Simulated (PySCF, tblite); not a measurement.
# C₂H₄O₃, a complex of two parts: NMR shifts, interaction energy, infrared bands, spin-spin couplings and core binding energies, part 3 of 3

tblite 0.8.0 and PySCF 2.14.0. Atoms count from 0, parts from 1. The steps go on from the part before.

## 9. Core-electron binding energies: SCAN, X2C

Job settings and geometry (Å):

```
{"job": {"kind": "xps", "holes": 3}, "charge": 0, "multiplicity": 1, "parts": [{"atoms": "0-2", "charge": 0, "multiplicity": 1}, {"atoms": "3-8", "charge": 0, "multiplicity": 1}]}
O     -0.966704    -0.240789    -0.355622
C      0.155515    -0.014566    -0.165409
O      1.262823     0.243396     0.062242
C     -0.191405    -2.645311    -2.641111
O      0.799886    -1.785711    -2.130203
H     -1.160980    -2.178376    -2.427020
H     -0.103692    -2.778081    -3.732491
H     -0.171615    -3.636393    -2.157300
H      1.671988    -2.138277    -2.318526
```

With the program's defaults for keys left out, this is: delta-SCF UKS SCAN, pcX-2 on the ionised atom, pcseg-1 elsewhere, spin-free X2C.

Standard output:

```text
ground state, core basis on atom 0 (O), 121 functions
  cycle   1  E = -304.18128422  |g| = 1.00e+00
  cycle   2  E = -303.74201697  |g| = 1.86e+00
  cycle   3  E = -304.34829272  |g| = 2.37e-01
  cycle   4  E = -304.35562219  |g| = 1.46e-01
  cycle   5  E = -304.35933379  |g| = 3.71e-02
  cycle   6  E = -304.35957481  |g| = 1.55e-02
  cycle   7  E = -304.35961067  |g| = 4.86e-03
  cycle   8  E = -304.35961699  |g| = 1.49e-03
  cycle   9  E = -304.35961727  |g| = 1.96e-04
  E(ground) = -304.37132085 Eh
hole in O 1s of atom 0
  cycle   1  E = -283.69647151  |g| = 2.22e+00
  cycle   2  E = -280.95307131  |g| = 2.97e+00
  cycle   3  E = -283.83264191  |g| = 1.25e+00
  cycle   4  E = -284.33651724  |g| = 6.60e-01
  cycle   5  E = -284.36728875  |g| = 5.11e-01
  cycle   6  E = -284.48885617  |g| = 1.22e-01
  cycle   7  E = -284.49422902  |g| = 3.39e-02
  cycle   8  E = -284.49478323  |g| = 1.33e-02
  cycle   9  E = -284.49485826  |g| = 1.71e-03
  cycle  10  E = -284.49485925  |g| = 5.61e-04
  cycle  11  E = -284.49485933  |g| = 2.43e-04
  E(ion) = -284.50876408 Eh   <S^2> = 0.7643   hole on atom = 1.000   binding energy = 540.488 eV
ground state, core basis on atom 1 (C), 121 functions
  cycle   1  E = -304.33737645  |g| = 9.33e-02
  cycle   2  E = -304.33107905  |g| = 1.95e-01
  cycle   3  E = -304.33814470  |g| = 3.63e-02
  cycle   4  E = -304.33827771  |g| = 2.68e-02
  cycle   5  E = -304.33840585  |g| = 9.32e-04
  cycle   6  E = -304.33840856  |g| = 4.24e-04
  E(ground) = -304.35476361 Eh
hole in C 1s of atom 1
  cycle   1  E = -292.92884202  |g| = 1.49e+00
  cycle   2  E = -287.47524855  |g| = 2.70e+00
  cycle   3  E = -292.98269741  |g| = 1.02e+00
  cycle   4  E = -293.31428602  |g| = 5.24e-01
  cycle   5  E = -293.29351201  |g| = 5.90e-01
  cycle   6  E = -293.36136026  |g| = 4.26e-01
  cycle   7  E = -293.06443768  |g| = 6.61e-01
  cycle   8  E = -293.22246682  |g| = 4.56e-01
  cycle   9  E = -293.42555704  |g| = 1.03e-01
  cycle  10  E = -293.23551939  |g| = 4.60e-01
  cycle  11  E = -293.21485113  |g| = 4.73e-01
  cycle  12  E = -293.22371251  |g| = 4.63e-01
  cycle  13  E = -293.21885701  |g| = 4.66e-01
  cycle  14  E = -293.42992817  |g| = 5.69e-02
  cycle  15  E = -293.43306311  |g| = 8.84e-03
  cycle  16  E = -293.43273896  |g| = 2.24e-02
  cycle  17  E = -293.43305655  |g| = 1.07e-02
  cycle  18  E = -293.43308276  |g| = 9.80e-03
  cycle  19  E = -293.43306510  |g| = 1.02e-02
  cycle  20  E = -293.43314730  |g| = 3.15e-03
  cycle  21  E = -293.43316092  |g| = 1.24e-03
  cycle  22  E = -293.43316090  |g| = 1.22e-03
  cycle  23  E = -293.43316277  |g| = 5.99e-04
  cycle  24  E = -293.43316253  |g| = 1.06e-03
  cycle  25  E = -293.43316377  |g| = 4.33e-04
  E(ion) = -293.44923667 Eh   <S^2> = 0.9011   hole on atom = 1.000   binding energy = 296.755 eV
ground state, core basis on atom 4 (O), 121 functions
  cycle   1  E = -304.35948059  |g| = 9.70e-02
  cycle   2  E = -304.35900728  |g| = 6.25e-02
  cycle   3  E = -304.35905903  |g| = 5.95e-02
  cycle   4  E = -304.35969956  |g| = 3.31e-03
  cycle   5  E = -304.35970093  |g| = 1.93e-03
  cycle   6  E = -304.35970107  |g| = 4.12e-04
  E(ground) = -304.37312783 Eh
hole in O 1s of atom 4
  cycle   1  E = -283.75000647  |g| = 2.21e+00
  cycle   2  E = -283.43810642  |g| = 2.11e+00
  cycle   3  E = -284.51089760  |g| = 3.61e-01
  cycle   4  E = -284.53896212  |g| = 1.14e-01
  cycle   5  E = -284.54183562  |g| = 7.24e-02
  cycle   6  E = -284.54350881  |g| = 2.63e-02
  cycle   7  E = -284.54370842  |g| = 1.43e-02
  cycle   8  E = -284.54378499  |g| = 3.29e-03
  cycle   9  E = -284.54379027  |g| = 7.76e-04
  cycle  10  E = -284.54378995  |g| = 1.60e-04
  E(ion) = -284.55726364 Eh   <S^2> = 0.7616   hole on atom = 1.000   binding energy = 539.217 eV

== part 1 alone, relaxed ==
ground state, core basis on atom 0 (O), 73 functions
  cycle   1  E = -188.52217141  |g| = 8.51e-01
  cycle   2  E = -188.14718306  |g| = 1.68e+00
  cycle   3  E = -188.63756940  |g| = 2.09e-01
  cycle   4  E = -188.64317314  |g| = 1.32e-01
  cycle   5  E = -188.64640419  |g| = 1.40e-02
  cycle   6  E = -188.64643148  |g| = 4.67e-03
  cycle   7  E = -188.64643640  |g| = 5.73e-04
  cycle   8  E = -188.64643552  |g| = 5.13e-05
  E(ground) = -188.65126727 Eh
hole in O 1s of atom 0
  cycle   1  E = -167.96050010  |g| = 2.22e+00
  cycle   2  E = -166.96268660  |g| = 2.48e+00
  cycle   3  E = -168.18196781  |g| = 1.18e+00
  cycle   4  E = -168.63072958  |g| = 5.79e-01
  cycle   5  E = -168.74690418  |g| = 1.19e-01
  cycle   6  E = -168.75136648  |g| = 3.34e-02
  cycle   7  E = -168.75179150  |g| = 6.55e-03
  cycle   8  E = -168.75181121  |g| = 1.12e-03
  cycle   9  E = -168.75181306  |g| = 3.93e-04
  E(ion) = -168.75874952 Eh   <S^2> = 0.7646   hole on atom = 1.000   binding energy = 541.303 eV
ground state, core basis on atom 1 (C), 73 functions
  cycle   1  E = -188.62394878  |g| = 9.75e-02
  cycle   2  E = -188.61644182  |g| = 2.12e-01
  cycle   3  E = -188.62486573  |g| = 3.66e-02
  cycle   4  E = -188.62499638  |g| = 2.74e-02
  cycle   5  E = -188.62513114  |g| = 8.16e-04
  cycle   6  E = -188.62513197  |g| = 1.39e-04
  E(ground) = -188.63486648 Eh
hole in C 1s of atom 1
  cycle   1  E = -177.19515857  |g| = 1.49e+00
  cycle   2  E = -176.28790007  |g| = 2.07e+00
  cycle   3  E = -177.49538107  |g| = 7.52e-01
  cycle   4  E = -177.68383487  |g| = 1.30e-01
  cycle   5  E = -177.68900197  |g| = 2.88e-02
  cycle   6  E = -177.68926097  |g| = 8.55e-03
  cycle   7  E = -177.68910064  |g| = 2.24e-02
  cycle   8  E = -177.68929693  |g| = 1.39e-03
  cycle   9  E = -177.68930046  |g| = 5.70e-04
  cycle  10  E = -177.68930143  |g| = 1.15e-04
  E(ion) = -177.69902029 Eh   <S^2> = 0.7759   hole on atom = 1.000   binding energy = 297.580 eV

== part 2 alone, relaxed ==
ground state, core basis on atom 1 (O), 79 functions
  cycle   1  E = -115.67452766  |g| = 6.98e-01
  cycle   2  E = -115.49935675  |g| = 1.21e+00
  cycle   3  E = -115.75909004  |g| = 8.09e-02
  cycle   4  E = -115.76001343  |g| = 3.49e-02
  cycle   5  E = -115.76030316  |g| = 9.68e-03
  cycle   6  E = -115.76032108  |g| = 1.46e-03
  cycle   7  E = -115.76032094  |g| = 1.21e-04
  E(ground) = -115.76190831 Eh
hole in O 1s of atom 1
  cycle   1  E = -95.16231360  |g| = 2.21e+00
  cycle   2  E = -94.86297335  |g| = 2.10e+00
  cycle   3  E = -95.92177010  |g| = 3.49e-01
  cycle   4  E = -95.95067093  |g| = 5.13e-02
  cycle   5  E = -95.95142497  |g| = 2.64e-02
  cycle   6  E = -95.95173911  |g| = 6.14e-03
  cycle   7  E = -95.95175620  |g| = 1.18e-03
  cycle   8  E = -95.95175720  |g| = 3.26e-04
  E(ion) = -95.95400796 Eh   <S^2> = 0.7616   hole on atom = 1.000   binding energy = 539.000 eV
```

Wall time 21 s (1 thread of AMD EPYC 7R43, shared host); peak memory 0.54 GiB.

The holes in one table. −ε is the ground-state orbital energy:

| hole | stands for | environment | ΔSCF (eV) | −ε (eV) | ⟨S²⟩ |
| --- | --- | --- | --- | --- | --- |
| O1s on O0 | O0 | oxygen bonded to C | 540.49 | 518.2 | 0.764 |
| C1s on C1 | C1 | carbon bonded to 2 O | 296.75 (doubtful) | 278.1 | 0.901 |
| O1s on O4 | O4 | oxygen bonded to C, H | 539.22 | 516.8 | 0.762 |

Doubtful: the ion did not converge, its hole moved, or its ⟨S²⟩ is well above 0.75.

What binding changes (parts relaxed alone, same level, their own basis):

```
     hole  alone (eV)  in the cluster  change (eV)
O1s on O0      541.30          540.49        -0.82
O1s on O4      539.00          539.22        +0.22
```

## 10. Comparing the runs

Energies in kcal/mol, with wall time:

```csv
run,counterpoise,BSSE,electrostatic,Pauli,orbital,dispersion,time
wB97M-D3(BJ)/def2-TZVPD,-3.43,0.06,-5.28,4.13,-1.17,-1.18,50 s
PBE0-D3(BJ)/def2-TZVPD,-3.29,0.06,-4.93,3.75,-1.26,-0.91,22 s
```

## 11. Results

What follows sums up all 3 parts.

```
                                                    quantity                                                                                   value
                                   binding energy (GFN2-xTB)                                                                          -2.74 kcal/mol
                                                 point group                                                                                      C1
                        rotational constants (main isotopes)                                                                    9.48, 2.54, 2.04 GHz
                       shieldings of C, H, O (PBE0/pcSseg-2)  C1 51.1, C3 130.0, H5 27.7, H6 27.7, H7 27.7, H8 31.4, O2 207.2, O0 209.1 ppm and more
                             largest proton shift on binding                                                                           H8, +0.38 ppm
  interaction energy, counterpoise (wB97M-D3(BJ)/def2-TZVPD)                                                                          -3.43 kcal/mol
                                         superposition error                                                                           0.06 kcal/mol
                           binding energy (with deformation)                                                                          -3.34 kcal/mol
      strongest single infrared mode (PBE0-D3(BJ)/def2-SVPD)                                                                               2497 cm⁻¹
                 largest coupling of the table (B3LYP/pcJ-1)                                                                 1J(C,H) C3–H5, 151.4 Hz
O1s binding energies, SCAN/pcX-2 (standing for 2 of 3 atoms)                                                                 O0 540.49, O4 539.22 eV
 range of the interaction energy over the runs of this table                                                                 -3.43 to -3.29 kcal/mol
```

**Reading.** In the structure that the search hands on, at its xTB geometry, the leading contact, judged by the atoms' radii, is C1···O4 (inside the van der Waals sum, 2.64 Å). A later relaxation moves these distances. The start of the PBE0/def2-SVPD relaxation was shaken at random by about 0.01 Å, so part of the energy gained, and of the first lengths quoted, undoes that. Over 11 steps the energy fell by 0.245 eV; of the close pairs, O0–C1 changed most, 1.115 to 1.160 Å. Hydrogens of an XH3 group are listed apart at this fixed geometry; free rotation makes them one line at their mean. At PBE0/pcSseg-2: Shielding is most anisotropic at C1 (span 352 ppm, paramagnetic term -216 ppm). On binding (GIAO PBE0/pcSseg-2 NMR shielding, non-relativistic, gas phase), H8 moves most among the protons, 0.38 ppm downfield. A part with a negative deformation was relaxed at another level. No mode is imaginary at PBE0-D3(BJ)/def2-SVPD; the softest lies at 46 cm⁻¹. At SCAN/pcX-2: O0 (oxygen bonded to C) binds its O1s electron 1.27 eV more tightly than O4 (oxygen bonded to C, H). Only 2 of the 3 O atoms are covered by sound results. The interaction energy runs from -3.43 (wB97M-D3(BJ)/def2-TZVPD) to -3.29 kcal/mol (PBE0-D3(BJ)/def2-TZVPD).
